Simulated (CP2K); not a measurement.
# HOCN (SMILES N#CO) at PM3

Aim: the energy change on altering one bond length of HOCN at PM3, from 2 runs. 

The calculation is run with CP2K 2026.2.

12 further runs of the same task are left out: 10 that didn't finish, 2 set aside as unsound or not needed.

## Step 1: The structure to begin with

The species is HOCN (4 atoms), meant as a singlet with charge 0. As SMILES, `N#CO`. The coordinates come from a PBE0-D4/def2-TZVP relaxation.

Bond lengths: N1–C2 1.153 Å, C2–O3 1.290 Å, O3–H4 0.966 Å. Angles: N1–C2–O3 176.9°, C2–O3–H4 110.5°.

## Step 2: The energy at PM3

File molecule.xyz:

```xyz
4

N     -1.343020    -0.163260     0.884430
C     -0.431900     0.072570     0.218870
O      0.558270     0.398850    -0.541130
H      1.216640    -0.308160    -0.562170
```

File mol.inp:

```
&GLOBAL
   PROJECT_NAME mol
   RUN_TYPE ENERGY
   PRINT_LEVEL MEDIUM
&END GLOBAL

&FORCE_EVAL
   METHOD QUICKSTEP
   &DFT
      ! Quickstep
      &QS
         METHOD PM3
         EPS_DEFAULT 1.0E-10
         &SE
            &COULOMB
               CUTOFF [angstrom] 50
               RC_RANGE [angstrom] 0
            &END COULOMB
            &EXCHANGE
               CUTOFF [angstrom] 50
               RC_RANGE [angstrom] 0
            &END EXCHANGE
         &END SE
      &END QS
      &POISSON
         PERIODIC NONE
         POISSON_SOLVER ANALYTIC
      &END POISSON
      ! SCF settings
      &SCF
         SCF_GUESS ATOMIC
         EPS_SCF 1.0E-07
         MAX_SCF 80
         ADDED_MOS 4
         &DIAGONALIZATION
            ALGORITHM STANDARD
         &END DIAGONALIZATION
         &MIXING
            METHOD DIRECT_P_MIXING
            ALPHA 0.4
         &END MIXING
      &END SCF
      &PRINT
         &MOMENTS
            PERIODIC F
            REFERENCE COM
            MAX_MOMENT 1
         &END MOMENTS
         &MO ON
            ENERGIES T
            OCCUPATION_NUMBERS T
            NDIGITS 6
            &EACH
               QS_SCF 0
            &END EACH
            ADD_LAST NUMERIC
         &END MO
         &HIRSHFELD OFF
         &END HIRSHFELD
      &END PRINT
   &END DFT
   &SUBSYS
      ! box in angstrom
      &CELL
         ABC 12.6 10.7 11.4
         PERIODIC NONE
      &END CELL
      &TOPOLOGY
         COORD_FILE_NAME molecule.xyz
         COORD_FILE_FORMAT XYZ
         &CENTER_COORDINATES
         &END CENTER_COORDINATES
      &END TOPOLOGY
   &END SUBSYS
&END FORCE_EVAL
```

Started as:

```bash
OMP_NUM_THREADS=1 cp2k.psmp -i mol.inp -o mol.out
```

The log of the run (excerpt; [...] marks lines left out):

```text
CP2K| version string:                                       CP2K version 2026.2
[...]
 GLOBAL| Method name                                                        CP2K
[...]
 GLOBAL| Run type                                                         ENERGY
[...]
                             - Atoms:                                          4
[...]
                             - Spherical basis functions:                     13
[...]
 Number of electrons:                                                         16
[...]
     1 P_Mix/Diag. 0.40E+00    0.0     0.88510411       -17.6961523238 -1.77E+01
[...]
    17 DIIS/Diag.  0.42E-07    0.0     0.00000008       -21.6211022023 -7.46E-14
  *** SCF run converged in    17 steps ***
  Core-core repulsion energy [eV]:                            681.23112708318502
  Core Hamiltonian energy [eV]:                              -947.20959459431378
  Two-electron integral energy [eV]:                         -644.72328783273713
  Electronic energy [eV]:                                   -1269.57123851068241
  Total energy [eV]:                                         -588.34011142749739
  Atomic reference energy [eV]:                               588.41193343699024
  Heat of formation [kcal/mol]:                                 1.65625501651765
[...]
 SE_DIPOLE| Moment [Debye]         -2.92898235       0.69655368       1.37713031
 SE_DIPOLE| Derivative [a.u.]       0.00000000       0.00000000       0.00000000
 ENERGY| Total FORCE_EVAL ( QS ) energy [hartree]            -21.621102202258744
[...]
```

Wall time 0.26 s (1 thread of Arm Neoverse V1, shared host).

## Step 3: The distorted shape, same level

File molecule.xyz:

```xyz
4

N     -2.436326    -0.446246     1.683074
C     -0.431900     0.072570     0.218870
O      0.558270     0.398850    -0.541130
H      1.216640    -0.308160    -0.562170
```

File qs.inp:

```
&GLOBAL
  PROJECT_NAME qs
  RUN_TYPE ENERGY
  PRINT_LEVEL MEDIUM
&END

&FORCE_EVAL
  METHOD QS
  &DFT
    &QS
      METHOD PM3
      EPS_DEFAULT 1.0E-10
      &SE
        &COULOMB
          CUTOFF [angstrom] 50
          RC_RANGE [angstrom] 0
        &END
        &EXCHANGE
          CUTOFF [angstrom] 50
          RC_RANGE [angstrom] 0
        &END
      &END
    &END
    &POISSON
      PERIODIC NONE
      POISSON_SOLVER ANALYTIC
    &END
    &SCF
      SCF_GUESS ATOMIC
      EPS_SCF 1.0E-07
      MAX_SCF 80
      ADDED_MOS 4
      &DIAGONALIZATION
        ALGORITHM STANDARD
      &END
      &MIXING
        METHOD DIRECT_P_MIXING
        ALPHA 0.4
      &END
    &END
    &PRINT
      &MOMENTS
        PERIODIC F
        REFERENCE COM
        MAX_MOMENT 1
      &END
      &MO ON
        ENERGIES T
        OCCUPATION_NUMBERS T
        NDIGITS 6
        &EACH
          QS_SCF 0
        &END
        ADD_LAST NUMERIC
      &END
      &HIRSHFELD OFF
      &END
    &END
  &END
  &SUBSYS
    &CELL
      ABC 13.7 10.8 12.2
      PERIODIC NONE
    &END
    &TOPOLOGY
      COORD_FILE_NAME molecule.xyz
      COORD_FILE_FORMAT XYZ
      &CENTER_COORDINATES
      &END
    &END
  &END
&END
```

Started as:

```bash
OMP_NUM_THREADS=1 cp2k.psmp qs.inp > qs.out
```

The log of the run (excerpt; [...] marks lines left out):

```text
CP2K| version string:                                       CP2K version 2026.2
[...]
 GLOBAL| Method name                                                        CP2K
[...]
 GLOBAL| Run type                                                         ENERGY
[...]
                             - Atoms:                                          4
[...]
                             - Spherical basis functions:                     13
[...]
 Number of electrons:                                                         16
[...]
     1 P_Mix/Diag. 0.40E+00    0.0     0.88850554       -18.2182637209 -1.82E+01
[...]
    55 DIIS/Diag.  0.15E-06    0.0     0.00000003       -21.2271154319 -1.53E-13
  *** SCF run converged in    55 steps ***
  Core-core repulsion energy [eV]:                            538.44581428744789
  Core Hamiltonian energy [eV]:                              -931.27955175864167
  Two-electron integral energy [eV]:                         -369.57089742908516
  Electronic energy [eV]:                                   -1116.06500047318423
  Total energy [eV]:                                         -577.61918618573634
  Atomic reference energy [eV]:                               588.41193343699024
  Heat of formation [kcal/mol]:                               248.88668394438133
[...]
 SE_DIPOLE| Moment [Debye]         -5.83457994       0.12769962       3.40360330
 SE_DIPOLE| Derivative [a.u.]       0.00000000       0.00000000       0.00000000
 ENERGY| Total FORCE_EVAL ( QS ) energy [hartree]            -21.227115431932180
[...]
```

Run time: 0.3 s. Hardware: 1 thread of Arm Neoverse V1, shared host.

## Step 4: Summary of results

Level: PM3.

| quantity | value |
| --- | --- |
| first shape: total energy | -21.62110 Eh |
| first shape: dipole moment | 3.31 D |
| first shape: HOMO energy | -11.82 eV |
| first shape: LUMO energy | 0.99 eV |
| first shape: HOMO–LUMO gap | 12.81 eV |
| first shape: heat of formation | 1.7 kcal/mol |
| distorted shape: total energy | -21.22712 Eh |
| distorted shape: dipole moment | 6.76 D |
| distorted shape: HOMO energy | -7.48 eV |
| distorted shape: LUMO energy | -2.52 eV |
| distorted shape: HOMO–LUMO gap | 4.96 eV |
| distorted shape: heat of formation | 248.9 kcal/mol |
| energy change with the N1–C2 bond stretched from 1.153 to 2.536 Å | 10.721 eV |

What this shows: One bond (distorted shape) is far stretched, which a spin-restricted single reference describes badly. With the N1–C2 bond stretched from 1.153 to 2.536 Å the energy rises by 10.72 eV (1034 kJ/mol). The first shape isn't relaxed at this level, so the change isn't measured from a minimum. A restricted reference can't describe the breaking bond well at this length.
